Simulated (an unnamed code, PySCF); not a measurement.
Species: sum formula BNHF₂ (charge 0, doublet). It need not be the lowest isomer of its formula. 
Structure (B3LYP-D3(BJ)/def2-TZVP (unnamed code) minimum search):
```xyz
5

B     -0.0107    -0.0006    -0.0004
F      0.5232     1.2131     0.0314
F      0.6650    -0.9648    -0.6110
N     -1.2167    -0.2883     0.7089
H     -2.1236    -0.2137     0.2557
```
Charge 0, spin multiplicity 2.


Quantity: enthalpy of formation at 298 K (from the atomisation energy, B3LYP-D3(BJ)/def2-TZVP harmonic zero-point and thermal terms from the unnamed code, and the atoms' enthalpies of formation in the G2/97 table, which holds older values for B and Si; no spin-orbit terms, and no core term in the frozen-core levels), in kJ/mol. Cores are frozen in the correlated levels unless marked. UHF or UKS for open shells. No spin-orbit coupling. No relativistic terms. The coupled-cluster limit lacks core correlation, which all-electron functionals hold. Basis-set limits of correlation are two-point, X^-3; Hartree-Fock from the larger set. The bracket is a focal-point correction in the basis named.

| level | program | enthalpy of formation at 298 K (kJ/mol) |
|---|---|---|
| BLYP/def2-TZVPD | unnamed code | -619.8 |
| BP86-D4/def2-TZVPD | PySCF + dftd4 | -676.3 |

### Question
Estimate the value at RI-MP2/CBS(aug-cc-pVTZ,aug-cc-pVQZ)+[CCSD(T)-MP2]/aug-cc-pVTZ as computed with the unnamed code.

### Answer
-592.0 kJ/mol, so BP86-D4/def2-TZVPD differs from it by -84.3 kJ/mol.
